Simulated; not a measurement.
in.yaml

```yaml
crystal:
  periodic: [false, false, false]
  atoms:
    - {symbol: B, position_ang: [0.000000, 0.000000, 0.114060]}
    - {symbol: B, position_ang: [0.000000, 0.000000, -1.406367]}
    - {symbol: H, position_ang: [0.000000, 0.000000, 1.292307]}
basis:
  gaussian: {orbitals: cc-pVDZ}
magnetization: {spin_polarized: true, initial_magnetization: 3}
correlation: {method: ccsd, electrons: valence}
scf: {lower_state_search: light}
output: {forces: true}
```

```sh
$ dft run in.yaml --threads 1 --pin off --events-out ev --progress --plain --max-ram 2393MiB
```

Log:

```
308 factors; integrals over basis functions are off by at most 1.3e-3 eV
mean field evaluation 1: about -1353.6481 eV, gradient 8.9e0 eV
mean field evaluation 2: about -1353.6516 eV, gradient 8.9e0 eV
mean field evaluation 4: about -1354.9843 eV, gradient 1.5e0 eV
mean field evaluation 8: about -1355.0652 eV, gradient 3.5e-2 eV
mean field evaluation 16: about -1354.9813 eV, gradient 1.5e0 eV
mean field -1355.06520869 eV, -49.7977279233 hartree, gradient 2.6e-6 eV, S^2 3.754688; 0 other end points of the search recorded, 0 dependent functions left out
2 core orbitals not correlated: weight in the atoms' cores, before any rotation towards them, 1.000 or more for the frozen orbitals, at most 0.000 for the correlated occupied ones
reference -1355.06520869 eV, -49.7977279233 hartree; 5, 2 occupied and 26, 29 virtual orbitals, 308 factors
second order -2.73505886 eV of doubles, -0.00000000 eV of singles
cycle   1  -3.22215745 eV  change   -4.9e-1 eV  update   5.6e-2
cycle   2  -3.40644140 eV  change   -1.8e-1 eV  update   2.4e-2
cycle   3  -3.42406752 eV  change   -1.8e-2 eV  update   1.0e-2
cycle   4  -3.42665314 eV  change   -2.6e-3 eV  update   3.9e-3
cycle   5  -3.42741143 eV  change   -7.6e-4 eV  update   1.4e-3
cycle   6  -3.42750797 eV  change   -9.7e-5 eV  update   4.2e-4
cycle   7  -3.42762032 eV  change   -1.1e-4 eV  update   1.1e-4
cycle   8  -3.42758979 eV  change    3.1e-5 eV  update   3.2e-5
cycle   9  -3.42757662 eV  change    1.3e-5 eV  update   1.2e-5
cycle  10  -3.42758041 eV  change   -3.8e-6 eV  update   3.2e-6
cycle  11  -3.42758081 eV  change   -4.0e-7 eV  update   1.1e-6
the calculation of the forces begins
Total energy: -1358.49278950 eV, -49.9236891946 hartree
Atom 0 at     0.000000     0.000000     0.114060 Å, force     0.000000    -0.000000     0.581365 eV/Å
Atom 1 at     0.000000     0.000000    -1.406367 Å, force     0.000000    -0.000000    -0.962005 eV/Å
Atom 2 at     0.000000     0.000000     1.292307 Å, force    -0.000000     0.000000     0.380639 eV/Å
Dipole moment:    -0.000000     0.000000     0.133811 e Å
```

Forces (eV/Å):
```
B    0.000  0.000  0.581
B    0.000  0.000 -0.962
H    0.000  0.000  0.381
```

Ran on 1 thread of Intel Xeon, shared host: 1.3 s wall, 0.14 GiB peak host memory.
